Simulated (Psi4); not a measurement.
# wB97M-V/6-31G(d) (spherical functions) run of C4H2N2 (fumaronitrile), part 2 of 2

Psi4 1.11.

### Step 3. The distorted shape

File job.in:

```
memory 2200 MB

molecule molecule1 {
  0 1
  N      2.43369702    -4.94938925     2.25313747
  C      1.88484496    -3.00221545     1.45023063
  C      1.26059283    -0.58865725     0.46636362
  C     -1.09612241     0.00458448    -0.22557850
  C     -1.72033674     2.41819937    -1.20936992
  N     -2.35123504     4.65741901    -2.13272601
  H      2.78921119     0.76603072     0.29804571
  H     -2.62475967    -1.35004680    -0.05720390
  units bohr
  symmetry c1
}

set basis 6-31G*
set puream true
set e_convergence 1e-09
set d_convergence 1e-08
set scf_type pk
set dft_radial_points 99
set dft_spherical_points 590

energy_value, wavefunction = energy('wb97m-v', return_wfn=True)
```

Run with:

```sh
$ psi4 -n 1 job.in job.out
```

job.out:

```text
Psi4 1.11 release

   => Loading Basis Set <=

    Name: 6-31G*
    Role: ORBITAL
    Keyword: BASIS

         ---------------------------------------------------------
                                   SCF
                              RKS Reference
                        1 Threads,   2098 MiB Core
         ---------------------------------------------------------

  ==> Geometry <==

    Molecular point group: c1
    Full point group: C1

    Geometry (in Bohr), charge = 0, multiplicity = 1:

       Center              X                  Y                   Z               Mass
    ------------   -----------------  -----------------  -----------------  -----------------
         N            2.366174822652    -4.709787836496     2.154336786849    14.003074004430
         C            1.817322762652    -2.762614036496     1.351429946849    12.000000000000
         C            1.193070632652    -0.349055836496     0.367562936849    12.000000000000
         C           -1.163644607348     0.244185893504    -0.324379183151    12.000000000000
         C           -1.787858937348     2.657800783504    -1.308170603151    12.000000000000
         N           -2.418757237348     4.897020423504    -2.231526693151    14.003074004430
         H            2.721688992652     1.005632133504     0.199245026849     1.007825032230
         H           -2.692281867348    -1.110445386496    -0.156004583151     1.007825032230

  Running in c1 symmetry.

  Rotational constants: A =      1.55082  B =      0.04797  C =      0.04653 [cm^-1]
  Rotational constants: A =  46492.38740  B =   1438.11968  C =   1394.96995 [MHz]
  Nuclear repulsion =  159.347393205736580

  Charge       = 0
  Multiplicity = 1
  Electrons    = 40
  Nalpha       = 20
  Nbeta        = 20

  ==> Algorithm <==

  SCF Algorithm Type is PK.
  DIIS enabled.
  MOM disabled.
  Fractional occupation disabled.
  Guess Type is SAD.
  Energy threshold   = 1.00e-09
  Density threshold  = 1.00e-08
  Integral threshold = 1.00e-12

  ==> Primary Basis <==

  Basis Set: 6-31G*
    Blend: 6-31G*
    Number of shells: 40
    Number of basis functions: 88
    Number of Cartesian functions: 94
    Spherical Harmonics?: true
    Max angular momentum: 2

  ==> DFT Potential <==

   => LibXC <=

    Version 7.1.2

   => Composite Functional: WB97M-V <=

    wB97M-V Hyb-GGA Exchange-Correlation Functional

    Deriv               =              1
    GGA                 =           TRUE
    Meta                =           TRUE

    Exchange Hybrid     =           TRUE
    MP2 Hybrid          =          FALSE

   => Exchange-Correlation Functionals <=

    1.0000   wB97M-V exchange-correlation functional

   => Exact (HF) Exchange <=

    0.8500            HF,LR [omega = 0.3000]
    0.1500               HF

   => LibXC Density Thresholds  <==

    XC_HYB_MGGA_XC_WB97M_V:  1.00E-13

   => VV10 Non-Local Parameters <=

    VV10 B              =     6.0000E+00
    VV10 C              =     1.0000E-02

   => Molecular Quadrature <=

    Radial Scheme          =       TREUTLER
    Pruning Scheme         =           NONE
    Nuclear Scheme         =       TREUTLER

    Blocking Scheme        =         OCTREE
    BS radius alpha        =              1
    Pruning alpha          =              1
    Radial Points          =             99
    Spherical Points       =            590
    Total Points           =         435645
    Total Blocks           =           3123
    Max Points             =            256
    Max Functions          =             85
    Weights Tolerance      =       1.00E-15

  ==> Integral Setup <==

  Using in-core PK algorithm.
   Calculation information:
      Number of atoms:                   8
      Number of AO shells:              40
      Number of primitives:             98
      Number of atomic orbitals:        94
      Number of basis functions:        88

      Integral cutoff                 1.00e-12
      Number of threads:                 1

  Performing in-core PK
  Using 23008458 doubles for integral storage.
  We computed 274872 shell quartets total.
  Whereas there are 336610 unique shell quartets.

  Computing range-separated integrals for PK
  We computed 274872 wK shell quartets total.
  Whereas there are 336610 wK unique shell quartets.

  ==> DiskJK: Disk-Based J/K Matrices <==

    J tasked:                  Yes
    K tasked:                  Yes
    wK tasked:                 Yes
    Omega:               3.000E-01
    Memory [MiB]:              457
    Schwarz Cutoff:          1E-12

  Cached 50.0% of DFT collocation blocks in 1.056 [GiB].

  Minimum eigenvalue in the overlap matrix is 1.3248125133E-03.
  Reciprocal condition number of the overlap matrix is 2.7996621297E-04.
    Using symmetric orthogonalization.

  ==> Pre-Iterations <==

  SCF Guess: Superposition of Atomic Densities via on-the-fly atomic UHF (no occupation information).

   -------------------------
    Irrep   Nso     Nmo
   -------------------------
     A         88      88
   -------------------------
    Total      88      88
   -------------------------

  ==> Iterations <==

                        Total Energy        Delta E     RMS |[F,P]|

   @RKS iter SAD:  -261.44421581583038   -2.61444e+02   0.00000e+00
   @RKS iter   1:  -262.75289879814352   -1.30868e+00   6.89542e-03 ADIIS/DIIS
   @RKS iter   2:  -262.51990265532288    2.32996e-01   1.08840e-02 ADIIS/DIIS
   @RKS iter   3:  -262.92791668250419   -4.08014e-01   1.32588e-03 ADIIS/DIIS
   @RKS iter   4:  -262.93308525183755   -5.16857e-03   7.33894e-04 ADIIS/DIIS
   @RKS iter   5:  -262.93481132821694   -1.72608e-03   2.05060e-04 ADIIS/DIIS
   @RKS iter   6:  -262.93498039592049   -1.69068e-04   4.58798e-05 DIIS
   @RKS iter   7:  -262.93499267359061   -1.22777e-05   1.21662e-05 DIIS
   @RKS iter   8:  -262.93499429486417   -1.62127e-06   5.32024e-06 DIIS
   @RKS iter   9:  -262.93499457525843   -2.80394e-07   2.26451e-06 DIIS
   @RKS iter  10:  -262.93499466759926   -9.23408e-08   8.53247e-07 DIIS
   @RKS iter  11:  -262.93499468783159   -2.02323e-08   2.45472e-07 DIIS
   @RKS iter  12:  -262.93499468938614   -1.55455e-09   1.00379e-07 DIIS
   @RKS iter  13:  -262.93499468951910   -1.32957e-10   2.67317e-08 DIIS
   @RKS iter  14:  -262.93499468953223   -1.31308e-11   9.69196e-09 DIIS
  Energy and wave function converged.

  ==> Post-Iterations <==

   Electrons on quadrature grid:
      Ntotal   =   39.9999998827 ; deviation = -1.173e-07

    Orbital Energies [Eh]
    ---------------------

    Doubly Occupied:

       1A    -14.593880     2A    -14.557307     3A    -10.461367
       4A    -10.452411     5A    -10.451621     6A    -10.425862
       7A     -1.064895     8A     -1.015563     9A     -0.971985
      10A     -0.846406    11A     -0.696865    12A     -0.673592
      13A     -0.580984    14A     -0.528903    15A     -0.503849
      16A     -0.493937    17A     -0.468561    18A     -0.463990
      19A     -0.425571    20A     -0.381780

    Virtual:

      21A     -0.039366    22A      0.049922    23A      0.096232
      24A      0.128375    25A      0.175727    26A      0.199072
      27A      0.205069    28A      0.236090    29A      0.319009
      30A      0.338015    31A      0.455610    32A      0.507919
      33A      0.567907    34A      0.588483    35A      0.634948
      36A      0.649048    37A      0.677505    38A      0.690840
      39A      0.700809    40A      0.714027    41A      0.731778
      42A      0.745792    43A      0.771341    44A      0.806628
      45A      0.878577    46A      0.883843    47A      0.906671
      48A      0.924485    49A      0.927176    50A      0.943163
      51A      0.974792    52A      1.037291    53A      1.051658
      54A      1.154746    55A      1.259585    56A      1.355728
      57A      1.389399    58A      1.414143    59A      1.532155
      60A      1.593331    61A      1.604909    62A      1.629152
      63A      1.638873    64A      1.670991    65A      1.676089
      66A      1.722851    67A      1.819285    68A      1.888313
      69A      1.953478    70A      1.961537    71A      1.996741
      72A      2.023662    73A      2.029216    74A      2.067407
      75A      2.070224    76A      2.157140    77A      2.288560
      78A      2.353731    79A      2.454096    80A      2.552553
      81A      2.685592    82A      2.707860    83A      2.859330
      84A      2.869587    85A      2.960017    86A      3.019066
      87A      3.240479    88A      3.438410

    Final Occupation by Irrep:
              A
    DOCC [    20 ]
    NA   [    20 ]
    NB   [    20 ]

  @RKS Final Energy:  -262.93499468953223

   => Energetics <=

    Nuclear Repulsion Energy =            159.3473932057365801
    One-Electron Energy =                -668.4343828705762007
    Two-Electron Energy =                 271.5573938982138884
    DFT Exchange-Correlation Energy =     -25.5658211196131973
    Empirical Dispersion Energy =           0.0000000000000000
    VV10 Nonlocal Energy =                  0.1604221967066686
    Total Energy =                       -262.9349946895322319

Computation Completed

Properties will be evaluated at   0.000000,   0.000000,   0.000000 [a0]

Properties computed using the SCF density matrix

 Multipole Moments:

 ------------------------------------------------------------------------------------
     Multipole            Electronic (a.u.)      Nuclear  (a.u.)        Total (a.u.)
 ------------------------------------------------------------------------------------

 L = 1.  Multiply by 2.5417464519 to convert [e a0] to [Debye]
 Dipole X            :          0.0164234            0.0146693            0.0310928
 Dipole Y            :         -0.0030014           -0.0522843           -0.0552857
 Dipole Z            :          0.0044179            0.0215697            0.0259875
 Magnitude           :                                                    0.0685465

 ------------------------------------------------------------------------------------

	total time  =        234 seconds =       3.90 minutes

    Psi4 run time: 0:03:53.84
```

Wall time 3.9 min (1 thread of Intel Xeon Platinum 8259CL at 2.50GHz (Skylake/Cascade Lake), shared host); peak memory 1.5 GiB.

### Step 4. What came out

The summary covers parts 1 to 2.

Level: wB97M-V/6-31G* (spherical functions).

```
                                                         quantity          value
                                        first shape: total energy  -262.98035 Eh
                                       first shape: dipole moment         0.00 D
                                         first shape: HOMO energy      -10.73 eV
                                         first shape: LUMO energy       -0.67 eV
                                       first shape: HOMO–LUMO gap       10.06 eV
                                    distorted shape: total energy  -262.93499 Eh
                                   distorted shape: dipole moment         0.17 D
                                     distorted shape: HOMO energy      -10.39 eV
                                     distorted shape: LUMO energy       -1.07 eV
                                   distorted shape: HOMO–LUMO gap        9.32 eV
energy change with the C5–N6 bond stretched from 1.152 to 1.325 Å       1.234 eV
```

In words: With the C5–N6 bond stretched from 1.152 to 1.325 Å the energy rises by 1.23 eV (119 kJ/mol). The first shape isn't relaxed at this level, so the change isn't measured from a minimum.
